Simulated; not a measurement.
Input file:

```yaml
crystal:
  periodic: [false, false, false]
  atoms:
    - {symbol: F, position_ang: [0.119772, -0.569289, -2.374048]}
    - {symbol: Ge, position_ang: [-0.045102, -0.043842, 1.084975]}
    - {symbol: Si, position_ang: [0.031518, 0.435387, -1.139644]}
    - {symbol: H, position_ang: [0.114627, 1.758220, -1.688561]}
basis:
  gaussian: {orbitals: STO-3G}
magnetization: {spin_polarized: true, initial_magnetization: 0}
correlation: {method: bccd_t, electrons: valence}
scf: {omitted_lower_state_checks: [cluster_reference]}
```

```sh
$ dft run in.yaml --threads 1 --pin off --events-out ev --progress --plain --max-ram 2393MiB
```

Log:

```
these checks for a lower state are left out or cut short: cluster_reference
351 factors; integrals over basis functions are off by at most 2.2e-5 eV
mean field evaluation 1: about -66281.0498 eV, gradient 1.2e1 eV
mean field evaluation 2: about -66281.0769 eV, gradient 1.2e1 eV
mean field evaluation 4: about -66282.5369 eV, gradient 1.1e0 eV
mean field evaluation 8: about -66282.5554 eV, gradient 1.0e-2 eV
mean field evaluation 16: about -66282.5554 eV, gradient 3.2e-4 eV
mean field evaluation 32: about -66283.1273 eV, gradient 4.5e-2 eV
mean field evaluation 64: about -66283.0280 eV, gradient 1.9e-2 eV
mean field evaluation 96: about -66283.1275 eV, gradient 1.4e-1 eV
mean field -66283.12915367 eV, -2435.8600680788 hartree, gradient 9.5e-9 eV, S^2 1.008107; 12 other end points of the search recorded, 0 dependent functions left out
15 core orbitals not correlated: weight in the atoms' cores, before any rotation towards them, 1.000 or more for the frozen orbitals, at most 0.000 for the correlated occupied ones
reference -66283.12915367 eV, -2435.8600680788 hartree; 13, 13 occupied and 5, 5 virtual orbitals, 351 factors
second order -1.70313389 eV of doubles, -0.00000000 eV of singles
cycle   1  -2.07378483 eV  change   -3.7e-1 eV  update   8.9e-2
cycle   2  -2.30478517 eV  change   -2.3e-1 eV  update   4.2e-2
...
cycle  33  -2.40602224 eV  change    1.8e-5 eV  update   1.1e-4
cycle  34  -2.40598689 eV  change    3.5e-5 eV  update   1.1e-4
cycle  35  -2.40598450 eV  change    2.4e-6 eV  update   1.1e-4
cycle  36  -2.40599776 eV  change   -1.3e-5 eV  update   1.1e-4
cycle  37  -2.40601475 eV  change   -1.7e-5 eV  update   1.1e-4
cycle  38  -2.40597423 eV  change    4.1e-5 eV  update   9.7e-5
cycle  39  -2.40597336 eV  change    8.7e-7 eV  update   7.7e-5
cycle  40  -2.40597198 eV  change    1.4e-6 eV  update   5.7e-5
cycle  41  -2.40600721 eV  change   -3.5e-5 eV  update   3.3e-5
cycle  42  -2.40602403 eV  change   -1.7e-5 eV  update   2.2e-5
perturbative correction -0.17746741 eV, -0.0065218070 hartree
WARN: the results are in doubt because among natural orbitals full CI differs from the method by -0.331 eV
Total energy: -66285.71264511 eV, -2435.9550096380 hartree
In doubt: among natural orbitals full CI differs from the method by -0.331 eV
Checks for a lower state left out: cluster_reference
```

Ran on 1 thread of Arm Neoverse V1, shared host: 3 s wall, 0.09 GiB peak host memory.
